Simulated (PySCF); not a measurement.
# BPH4 (SMILES BP) at 3 levels

Wanted: a comparison of 3 runs (r2SCAN/STO-3G, CCSDT/STO-3G, FCI/STO-3G) of BPH4. Input form: a Python script.

The results are computed with PySCF 2.14.0.

2 further runs of the same task are left out: 2 set aside as unsound or not needed.

**1. The system as given**

The species is BPH4 (6 atoms), meant as a singlet with charge 0. SMILES: `BP`. The B1–P2 distance was set to 2.762 Å, away from the relaxed value. At this shape a bond of the SMILES string is far longer than usual.

Bond lengths: B1–H3 1.169 Å, B1–H4 1.169 Å, P2–H5 1.378 Å, P2–H6 1.378 Å. Angles: H3–B1–H4 120.3°, H5–P2–H6 96.8°. A long bond or contact: B1–P2 2.762 Å.

**2. The energy at r2SCAN/STO-3G (run 1)**

Input file calc.py:

```python
from pyscf import gto, dft

mol = gto.M(
    atom='''
B       -0.185383      -1.766341       0.048504
P        0.378740       0.928770       0.259630
H       -0.965503      -2.249571       0.772554
H        0.471187      -2.439251      -0.646306
H        0.599110       1.319050      -1.043720
H       -0.862270       1.512200       0.398210
''',
    charge=0,
    max_memory=1860,
    basis='sto-3g',
    verbose=3,
)

ks = dft.RKS(mol, xc='r2scan')
ks.conv_tol = 1e-10
ks.grids.level = 5
ks.kernel()
if not ks.converged:
    ks = ks.newton().run(ks.mo_coeff, ks.mo_occ)

energy = ks.e_tot
print('E(%s) = %.9f' % ('R2SCAN', energy))
```

Launch:

```sh
$ OMP_NUM_THREADS=1 python calc.py
```

The log of the run:

```text
converged SCF energy = -364.217788740029
E(R2SCAN) = -364.217788740
```

Wall time 3.9 s (1 thread of AMD EPYC 7R13 (Zen 3), shared host); peak memory 0.2 GiB.

**3. The energy at CCSDT/STO-3G (run 2)**

Input file run.py:

```python
from pyscf import gto, scf, cc

mol = gto.Mole()
mol.atom = '''
B     -0.185383    -1.766341     0.048504
P      0.378740     0.928770     0.259630
H     -0.965503    -2.249571     0.772554
H      0.471187    -2.439251    -0.646306
H      0.599110     1.319050    -1.043720
H     -0.862270     1.512200     0.398210
'''
mol.verbose = 3
mol.charge = 0
mol.max_memory = 1860
mol.basis = 'sto-3g'
mol.build()

mf = scf.RHF(mol)
mf.conv_tol = 1e-10
mf.kernel()
if not mf.converged:
    mf = mf.newton().run(mf.mo_coeff, mf.mo_occ)

mycc = cc.CCSDT(mf, frozen=6)
mycc.kernel()
e_tot = mycc.e_tot
print('E(%s) = %.9f' % ('CCSDT', e_tot))
```

Launch:

```sh
$ OMP_NUM_THREADS=1 python run.py
```

The log of the run:

```text
converged SCF energy = -363.422406382052
_make_eris_incore_RCCSDT

WARN: A large `blksize` is being used, which may cause large memory consumption
      for storing contraction intermediates. If memory is sufficient, consider using
      `pyscf.cc.rccsdt_highm.RCCSDT` instead.

WARN: A large `blksize_oovv` is being used, which may cause large memory consumption
      for storing contraction intermediates. If memory is sufficient, consider using
      `pyscf.cc.rccsdt_highm.RCCSDT` instead.

WARN: A large `blksize_oooo` is being used, which may cause large memory consumption
      for storing contraction intermediates. If memory is sufficient, consider using
      `pyscf.cc.rccsdt_highm.RCCSDT` instead.

RCCSDT converged
E(RCCSDT) = -363.5660414331799   E_corr = -0.1436350511278097
E_corr(same-spin) = -0.00201277856536718
E_corr(oppo-spin) = -0.141622272562442
E(CCSDT) = -363.566041433
```

It took 1.2 s on 1 thread of AMD EPYC 7R13 (Zen 3), shared host; peak memory 0.1 GiB.

**4. The energy at FCI/STO-3G (run 3)**

Input file start.xyz:

```xyz
6

B     -0.185383    -1.766341     0.048504
P      0.378740     0.928770     0.259630
H     -0.965503    -2.249571     0.772554
H      0.471187    -2.439251    -0.646306
H      0.599110     1.319050    -1.043720
H     -0.862270     1.512200     0.398210
```

Input file job.py:

```python
from pyscf import gto, mcscf
from pyscf import fci

mol = gto.Mole()
mol.atom = 'start.xyz'
mol.spin = 0
mol.basis = 'sto-3g'
mol.verbose = 3
mol.max_memory = 1860
mol.build()

mf = mol.RHF()
mf.conv_tol = 1e-10
mf.kernel()
if not mf.converged:
    mf = mf.newton().run(mf.mo_coeff, mf.mo_occ)

cas = mcscf.CASCI(mf, mf.mo_coeff.shape[-1] - 6, (mol.nelec[0] - 6, mol.nelec[1] - 6))  # full CI above the frozen core
cas.fcisolver = fci.direct_spin0.FCI(mol)  # even spin states alone
cas.kernel()
print('<S^2> = %.4f' % cas.fcisolver.spin_square(cas.ci, cas.ncas, cas.nelecas)[0])
e_final = cas.e_tot
print('E = %.10f Eh' % e_final)
```

Launch:

```sh
$ OMP_NUM_THREADS=1 python job.py
```

The log of the run:

```text
converged SCF energy = -363.422406382052
CASCI E = -363.566186026708  E(CI) = -24.0561215350395  S^2 = 0.0000000
<S^2> = 0.0000
E = -363.5661860267 Eh
```

Wall time 11 s (1 thread of AMD EPYC 7R13 (Zen 3), shared host); peak memory 0.3 GiB.

**5. Overview of the runs**

```tsv
run	level	integration grid	frozen core orbitals	energy (Eh)	dipole moment (D) of the reference	HOMO energy (eV)	LUMO energy (eV)	wall time
1	r2SCAN/STO-3G	5	–	-364.217789	0.77	-2.61	0.40	3.9 s
2	CCSDT/STO-3G	–	6	-363.566041	0.93	-5.47	5.64	1.2 s
3	FCI/STO-3G	–	6	-363.566186	0.93	-5.47	5.64	11 s
```

**6. Results**

```
                                          quantity          value
                               run 3: total energy  -363.56619 Eh
       run 3: dipole moment (Hartree–Fock density)         0.93 D
        run 3: HOMO energy (Hartree–Fock orbitals)       -5.47 eV
        run 3: LUMO energy (Hartree–Fock orbitals)        5.64 eV
      run 3: HOMO–LUMO gap (Hartree–Fock orbitals)       11.10 eV
run 3: correlation energy (6 core orbitals frozen)     -143.8 mEh
```

What this shows: Against full CI in this basis: CCSDT +0.1 mEh. In runs 1, 2, 3 the basis is minimal, so the values are rough. All runs together took 16 s, the longest 11 s.
